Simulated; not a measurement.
Ideal-gas functions of `CB[O]` radical at 400 K and 1 bar, from a frequency run at PBE0-D4/def2-TZVP.

Molar mass 42.85 g/mol, point group Cs (symmetry number 1), electronic degeneracy 2, moments of inertia 9.374, 55.811, 62.059 u Å². Harmonic wavenumbers (cm⁻¹, unscaled): 116, 285, 628, 746, 857, 917, 965, 1263, 1401, 1450, 1454, 2415, 3056, 3133, 3169.

Use S(trans) = R[1.5 ln M + 2.5 ln T − 1.1517]; rotational temperatures θ = 24.2544 K / I; S(rot) = R[ln(√π/σ · √(T³/θAθBθC)) + 1.5]; for each mode x = 1.438777 ν̃/T, S = R[x/(eˣ − 1) − ln(1 − e⁻ˣ)] and H = RT x/(eˣ − 1); 1 cm⁻¹ = 0.0119627 kJ/mol; R = 8.31446 J/(mol·K).

Task: By hand: the entropy, in J/(mol·K).

Result: Translation 161.8. Rotation: θ = 2.5874, 0.4346, 0.3908 K, giving 95.4. Vibration, mode by mode: 15.64, 8.46, 3.11, 2.22, 1.62, 1.36, 1.19, 0.50, 0.33, 0.28, 0.28, 0.01, 0.00, 0.00, 0.00, in all 35.0. Electronic 5.8. Sum 298.0 J/(mol·K).

Task: By hand: H − E and G − E in kJ/mol, counted from the electronic energy.

Result: Zero-point energy ½ × 21855 × 0.0119627 = 130.7; thermal vibration 7.9; translation, rotation and pV give 4 RT = 13.3. H − E = 151.9 kJ/mol, and G − E = 151.9 − 400 × 298.0/1000 = 32.7 kJ/mol.

Vibration gives 12 % of the entropy, 15.6 J/(mol·K) of it from the mode under 150 cm⁻¹: soft modes count most, and the harmonic formula is weakest for them.

Wall times of runs on this molecule (7 atoms): PBE0-D4/def2-TZVP relaxation, 19 s; PBE0-D4/def2-TZVP vibrational analysis, 75 s. They ran on 2 threads (processor not recorded). The program was a development build.
